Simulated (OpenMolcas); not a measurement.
# A workflow on quartet BH2Cl−, part 2 of 2

OpenMolcas 26.06. The steps go on from the part before.

## 5. A single-point energy at SC-NEVPT2(3,3)/STO-3G (run 4)

The input, mol.xyz:

```xyz
4

B     -0.072740    -0.194320    -0.337270
Cl     1.390160     0.062360     0.884750
H     -0.963970    -0.752550     0.264630
H     -0.353460     0.884500    -0.812110
```

The input, step4.input:

```
&gateway
baslib=$CurrDir
coord=mol.xyz
basis=STO-3G
group=NoSym
&seward
&rasscf
fileorb=$CurrDir/step2.RasOrb
spin=4
nactel=3 0 0
inactive=11
ras2=3
orblisting=Nothing
orbappear=Compact
&caspt2
sc-nevpt2
frozen=6
```

The basis set STO-3G is read from a file made from the Basis Set Exchange's data (not shown).

Run with:

```
export MOLCAS_MEM=1860
pymolcas step4.input > step4.log
```

Output:

```text
--- Start Module: gateway ---

                                              &GATEWAY

                       available to each process: 1.9 GB of memory, 1 thread

 Basis Set     1 Label: B.STO-3G
 Basis set is read from library:.
 basistype.tbl is not found

 Basis Set     2 Label: CL.STO-3G
 Basis set is read from library:.
 basistype.tbl is not found

 Basis Set     3 Label: H.STO-3G
 Basis set is read from library:.
 basistype.tbl is not found

++    Symmetry information:
      ---------------------

                    Character Table for C1

                             E
                    a        1  x, y, xy, Rz, z, xz, Ry, yz, Rx, I
--

++    Basis set information:
      ----------------------

      Basis set label: B.STO-3G.........

      Electronic valence basis set:
      ------------------
      Associated Effective Charge   5.000000 au
      Associated Actual Charge      5.000000 au
      Nuclear Model: Point charge

      Shell  nPrim  nBasis  Cartesian Spherical Contaminant
         s       6       2        X
         p       3       1        X

      Basis set label: CL.STO-3G.........

      Electronic valence basis set:
      ------------------
      Associated Effective Charge  17.000000 au
      Associated Actual Charge     17.000000 au
      Nuclear Model: Point charge

      Shell  nPrim  nBasis  Cartesian Spherical Contaminant
         s       9       3        X
         p       6       2        X

      Basis set label: H.STO-3G.........

      Electronic valence basis set:
      ------------------
      Associated Effective Charge   1.000000 au
      Associated Actual Charge      1.000000 au
      Nuclear Model: Point charge

      Shell  nPrim  nBasis  Cartesian Spherical Contaminant
         s       3       1        X
--

++    Molecular structure info:
      -------------------------

                    ************************************************
                    **** Cartesian Coordinates / bohr, angstrom ****
                    ************************************************

     Center  Label                x              y              z                     x              y              z
        1      B1              -0.137459      -0.367212      -0.637348             -0.072740      -0.194320      -0.337270
        2      CL2              2.627022       0.117843       1.671935              1.390160       0.062360       0.884750
        3      H3              -1.821639      -1.422113       0.500078             -0.963970      -0.752550       0.264630
        4      H4              -0.667943       1.671463      -1.534665             -0.353460       0.884500      -0.812110

                    ***************************************
                    *    InterNuclear Distances / bohr    *
                    ***************************************

               1 B1            2 CL2           3 H3            4 H4
    1 B1       0.000000
    2 CL2      3.634614        0.000000
    3 H3       2.289764        4.851319        0.000000
    4 H4       2.289713        4.853124        3.878326        0.000000

                    *******************************************
                    *    InterNuclear Distances / angstrom    *
                    *******************************************

               1 B1            2 CL2           3 H3            4 H4
    1 B1       0.000000
    2 CL2      1.923355        0.000000
    3 H3       1.211691        2.567208        0.000000
    4 H4       1.211664        2.568163        2.052322        0.000000

                    **************************************
                    *    Valence Bond Angles / degree    *
                    **************************************
                          Atom centers                 Phi
                      3 H3       1 B1       4 H4       115.75
--

            Nuclear Potential Energy             35.01850661 au

--- Stop Module: gateway /rc=_RC_ALL_IS_WELL_ ---

--- Start Module: seward ---

                                              &SEWARD

                       available to each process: 1.9 GB of memory, 1 thread

               SEWARD will generate:
                  Multipole Moment integrals up to order  2
                  Kinetic Energy integrals
                  Nuclear Attraction integrals (point charge)
                  One-Electron Hamiltonian integrals
                  Velocity integrals
                  Orbital angular momentum around (  1.8303   0.0069   1.0503 )
                  Velocity quadrupole around (  1.8303   0.0069   1.0503 )
                  Two-Electron Repulsion integrals

                   Integrals are discarded if absolute value <: 1.00E-14
                   Integral cutoff threshold is set to       <: 1.00E-16

            Nuclear Potential Energy             35.01850661 au

      Basis set specifications :
      Symmetry species         a
      Basis functions           16

--- Stop Module: seward /rc=_RC_ALL_IS_WELL_ ---

--- Start Module: rasscf ---

                                              &RASSCF

                       available to each process: 1.9 GB of memory, 1 thread

      Header of the ONEINT file:
      --------------------------

      OrdInt status: non-squared

      Cartesian coordinates in angstrom:
      -----------------------------------------------------
      No.  Label        X            Y            Z
      -----------------------------------------------------
       1   B1        -0.07274000  -0.19432000  -0.33727000
       2   CL2        1.39016000   0.06236000   0.88475000
       3   H3        -0.96397000  -0.75255000   0.26463000
       4   H4        -0.35346000   0.88450000  -0.81211000
      -----------------------------------------------------
      Nuclear repulsion energy =   35.01850661

++    Wave function specifications:
      -----------------------------

      Number of closed shell electrons          22
      Number of electrons in active shells       3
      Max number of holes in RAS1 space          0
      Max nr of electrons in RAS3 space          0
      Number of inactive orbitals               11
      Number of active orbitals                  3
      Number of secondary orbitals               2
      Spin quantum number                      1.5
      State symmetry                             1
--

++    Orbital specifications:
      -----------------------

      Symmetry species                           1
                                                 a
      Frozen orbitals                            0
      Inactive orbitals                         11
      Active orbitals                            3
      RAS1 orbitals                              0
      RAS2 orbitals                              3
      RAS3 orbitals                              0
      Secondary orbitals                         2
      Deleted orbitals                           0
      Number of basis functions                 16
--

++    CI expansion specifications:
      ----------------------------

      Number of CSFs                             1
      Number of determinants                     1
      Number of root(s) required                 1
      Root chosen for geometry opt.              1
      CI root used                               1

      highest root included in the CI            1
      max. size of the explicit Hamiltonian      1
--

++    Optimization specifications:
      ----------------------------

      RASSCF algorithm: Conventional
      Maximum number of macro iterations       200
      Maximum number of SX iterations          100
      Threshold for RASSCF energy            1.000E-08
      Threshold for max MO rotation          1.000E-01
      Threshold for max BLB element          1.000E-04
      Level shift parameter                  5.000E-01
      Make Quasi-Newton update
--

      The MO-coefficients are taken from the file:
      step2.RasOrb
      Title: RASSCF average (pseudo-natural) orbitals

      Total molecular charge   -1.00

      ************************************************************************************************************************
      *                                            Wave function control section                                             *
      ************************************************************************************************************************

                                         RASSCF iterations: Energy and convergence statistics
                                         ----------------------------------------------------

          iter iter root      energy       change     param      element    value   shift minimum  type update hh:mm:ss
 Nr of preliminary CI iterations:   1
        1   1    3    1  -479.54391417    0.00E+00   1.79E-05    9  12 1 -1.03E-05   0.35   0.00    SX    NO    0:00:00
        2   1    3    1  -479.54391417   -5.06E-10   1.71E-05    9  12 1 -9.85E-06   0.35   0.00    SX    NO    0:00:00
        3   1    3    1  -479.54391417   -3.80E-10   1.64E-05    9  12 1 -9.42E-06   0.35   0.00    SX    NO    0:00:00
        4   1    3    1  -479.54391417   -3.27E-10   1.57E-05    9  12 1 -9.01E-06   0.35   0.00    SX    NO    0:00:00
      Convergence after  4 iterations
        5   1    3    1  -479.54391417   -2.91E-10   1.57E-05    9  12 1 -8.61E-06   0.35   0.00    SX    NO    0:00:00

      ************************************************************************************************************************
                                                      Wave function printout:
                       occupation of active orbitals, and spin coupling of open shells (u,d: Spin up or down)
      ************************************************************************************************************************

      Note: transformation to natural orbitals
      has been made, which may change the order of the CSFs.

      printout of CI-coefficients larger than  0.05 for root  1
      energy=    -479.543914
      conf/sym  111     Coeff  Weight
             1  uuu   1.00000 1.00000

      Natural orbitals and occupation numbers for root  1
      sym 1:   1.000000   1.000000   1.000000

      ************************************************************************************************************************
      *                                                    Final results                                                     *
      ************************************************************************************************************************

++    Final optimization conditions:
      ------------------------------

      Average CI energy                            -479.54391417
      RASSCF energy for state  1                   -479.54391417
      Super-CI energy                                -0.00000000
      RASSCF energy change                           -0.00000000
      Max change in MO coefficients               1.133E-05
      Max non-diagonal density matrix element     1.567E-05
      Maximum BLB matrix element                 -8.608E-06
      (orbital pair   9,  12 in symmetry   1)
      Norm of electronic gradient            8.845E-06
--

      Final state energy(ies):
      ------------------------

::    RASSCF root number  1 Total energy:   -479.54391417
      Von Neumann Entropy (Root   1) =  1.50000

      Mulliken population analysis for root number:  1
      -----------------------------------------------

++    Molecular charges:
      ------------------

      Mulliken charges per centre
      ---------------------------

                B1      CL2     H3      H4
      Total    5.4308 17.1592  1.2043  1.2056

      N-E     -0.4308 -0.1592 -0.2043 -0.2056

      Total electronic charge=   25.000000

      Total            charge=   -1.000000
--

      Expectation values of various properties for root number:  1
      -----------------------------------------------------------

++    Molecular properties:
      ---------------------

      Charge (e):
                      =   -1.0000
      Dipole Moment (debye):
      Origin of the operator (angstrom)=    0.9685    0.0036    0.5558
                   X=  4.5649E+00               Y=  5.0282E-01               Z=  3.3754E+00           Total=  5.6995E+00
      Center of Charge (angstrom)
                     X=    0.01814586               Y=   -0.10105250               Z=   -0.14695753
      Quadrupole Moment (debye*angstrom):
      Origin of the operator (angstrom)=    0.9685    0.0036    0.5558
                  XX= -2.6446E+01              XY= -6.3273E-01              XZ= -4.9297E+00              YY= -1.9709E+01
                  YZ= -6.1511E-01              ZZ= -2.3297E+01
      In traceless form (debye*angstrom)
                  XX= -4.9424E+00              XY= -9.4909E-01              XZ= -7.3946E+00              YY=  5.1623E+00
                  YZ= -9.2266E-01              ZZ= -2.1984E-01
--

      Mulliken spin population analysis for root number:  1
      ---------------------------------------------------

++    Molecular charges:
      ------------------

      Mulliken spin population per centre
      ---------------------------

                B1      CL2     H3      H4
      Total    1.9611  0.8354  0.1027  0.1008

      Total electronic spin=    3.000000
--

      Average orbitals are written to the RASORB file
      Natural orbitals for root   1 are written to the RASORB.1 file
      Spin density orbitals for root   1 are written to the SPDORB.1 file

--- Stop Module: rasscf /rc=_RC_ALL_IS_WELL_ ---

--- Start Module: caspt2 ---

                                              &CASPT2

                       available to each process: 1.9 GB of memory, 1 thread

 ###############################################################################
 ###    WARNING: User changed nr of frozen orbitals.                         ###
 ###############################################################################

++    Wave function specifications:
      -----------------------------

      Number of closed shell electrons          10
      Number of electrons in active shells       3
      Max number of holes in RAS1 space          0
      Max number of electrons in RAS3 space      0
      Number of inactive orbitals                5
      Number of active orbitals                  3
      Number of secondary orbitals               2
      Spin quantum number                      1.5
      State symmetry                             1
      Number of CSFs                             1
      Number of CASSCF root(s) available         1
      NEVPT2 state passed to geometry opt.       1
      A file JOBMIX will be created
      This is a high spin open shell RHF reference function
--

++    Orbital specifications:
      -----------------------

      Symmetry species                           1
                                                 a
      Frozen orbitals                            6
      Inactive orbitals                          5
      Active orbitals                            3
      Secondary orbitals                         2
      Deleted orbitals                           0
      Number of basis functions                 16
--

++    NEVPT2 specifications:
      ----------------------

      Type of calculation                        SS-NEVPT2
      Internal contraction for energies          partially and strongly contracted
                                                 (PC-NEVPT2 and SC-NEVPT2)
      Denominator threshold for SC-NEVPT2        1.00E-09
      Fock operator                              state-specific
      0th-order Hamiltonian                      DYALL
      IPEA shift                                 0.00
      Real shift                                 0.00
      Imaginary shift                            0.00
      The input orbitals will be transformed to quasi-canonical
--

--------------------------------------------------------------------------------
 Estimated memory requirements:
  POLY3 :                   250087
  RHS:                      250848
  SIGMA :                   250720
  PRPCTL:                        0
 Available workspace:    232491965

++ NEVPT2 computation for group   1

********************************************************************************
 Multi-State initialization phase begins for group   1
--------------------------------------------------------------------------------
********************************************************************************
 Compute H0 matrices for state    1
--------------------------------------------------------------------------------
--------------------------------------------------------------------------------
 H0 matrices have been computed.

********************************************************************************
  NEVPT2 EQUATION SOLUTION
--------------------------------------------------------------------------------
 ###############################################################################
 ###    Location: AixRd                                                      ###
 ###    File: LUCIEX                                                         ###
 ###    Premature abort while reading buffer from disk                       ###
 ###    End of file reached                                                  ###
 ###############################################################################

--- Stop Module: caspt2 /rc=-6 ---

.########################.
.# Non-zero return code #.
.########################.

    Timing: Wall=1.56 User=1.14 System=0.40
```

Wall time 1.8 s (1 thread of Arm Neoverse V1, shared host); peak memory 0.37 GiB.

The job broke off with an error.

## 6. The energy at MRCI(3,3)/STO-3G (run 5)

mol.xyz is that of step 5.

The input, step5.inp:

```
&GATEWAY
  BasLib=$CurrDir
  Coord=mol.xyz
  Basis=STO-3G
  Group=NoSym

&SEWARD

&RASSCF
  FileOrb=$CurrDir/step2.RasOrb
  Spin=4
  Nactel=3 0 0
  Inactive=11
  Ras2=3
  OrbListing=Nothing
  OrbAppear=Compact

&MOTRA
  LumOrb
  Frozen=6

&GUGA
  Electrons=13
  Spin=4
  Inactive=5
  Active=3
  CIAll=1

&MRCI
  SDCI
```

The basis set STO-3G is read from a file made from the Basis Set Exchange's data (not shown).

Run with:

```
export MOLCAS_MEM=1860
pymolcas step5.inp > step5.log
```

Output, cut to the lines that bear on the results:

```text
--- Start Module: gateway ---
[...]
--- Stop Module: gateway /rc=_RC_ALL_IS_WELL_ ---
[...]
      Basis functions           16
[...]
      Number of active orbitals                  3
[...]
      Spin quantum number                      1.5
[...]
      Active orbitals                            3
[...]
      Number of CSFs                             1
[...]
      Number of root(s) required                 1
[...]
      Convergence after  4 iterations
[...]
      printout of CI-coefficients larger than  0.05 for root  1
      energy=    -479.543914
      conf/sym  111     Coeff  Weight
             1  uuu   1.00000 1.00000
      Natural orbitals and occupation numbers for root  1
      sym 1:   1.000000   1.000000   1.000000
      ************************************************************************************************************************
      *                                                    Final results                                                     *
[...]
::    RASSCF root number  1 Total energy:   -479.54391417
[...]
      Dipole Moment (debye):
      Origin of the operator (angstrom)=    0.9685    0.0036    0.5558
                   X=  4.5649E+00               Y=  5.0282E-01               Z=  3.3754E+00           Total=  5.6995E+00
      Center of Charge (angstrom)
[...]
      *** WARNING: Default frozen orbitals is overwritten by user input.
      *** Default values:   6
[...]
--- Start Module: guga ---
[...]
--- Stop Module: guga /rc=_RC_ALL_IS_WELL_ ---
--- Start Module: mrci ---
[...]
       (But an ACPF correction will be computed)
       USE THE DEFAULT ACPF G-VALUE GFAC=  0.15384615384615385
[...]
                      CI ENERGY:  -479.58558874
[...]
                ACPF CORRECTION:    -0.00148226
[...]
      Total electronic charge=   25.000000
      Total            charge=   -1.000000
[...]
     ACPF CORRECTION:     -0.00148226
[...]
  CI State   1     Total energy:   -479.58558874     QDav:     -0.00176316     QACPF:     -0.00148226
[...]
--- Stop Module: mrci /rc=_RC_ALL_IS_WELL_ ---
[...]
```

Run time: 1.9 s. Hardware: 1 thread of Arm Neoverse V1, shared host; peak memory 0.37 GiB.

## 7. What came out

What follows sums up all 2 parts.

| quantity | value |
| --- | --- |
| run 1, UHF/STO-3G: total energy | -479.54454 Eh |
| run 1, UHF/STO-3G: HOMO energy (highest over α and β) | 9.81 eV |
| run 1, UHF/STO-3G: ⟨S²⟩ | 3.752 |
| run 2, CASSCF(3,3)/STO-3G: total energy | -479.54391 Eh |
| run 3, CASPT2(3,3)/STO-3G: total energy | -479.56999 Eh |
| run 5, MRCI(3,3)/STO-3G: total energy | -479.58559 Eh |
| run 4, SC-NEVPT2(3,3)/STO-3G | no result (crashed) |

**Reading.** The HOMO (run 1, UHF/STO-3G) lies at positive energy, 9.81 eV: the electron is unbound at this level or held by a compact basis; values depend on the basis. Mulliken charges (run 2, CASSCF(3,3)/STO-3G) run from -0.43 on B1 to -0.16 on Cl2; they depend strongly on the basis. Mulliken charges (run 3, CASPT2(3,3)/STO-3G) of the CASSCF density run from -0.43 on B1 to -0.16 on Cl2; they depend strongly on the basis. Mulliken charges (run 5, MRCI(3,3)/STO-3G) of the CASSCF density run from -0.43 on B1 to -0.16 on Cl2. 1 of the 5 runs did not end normally.
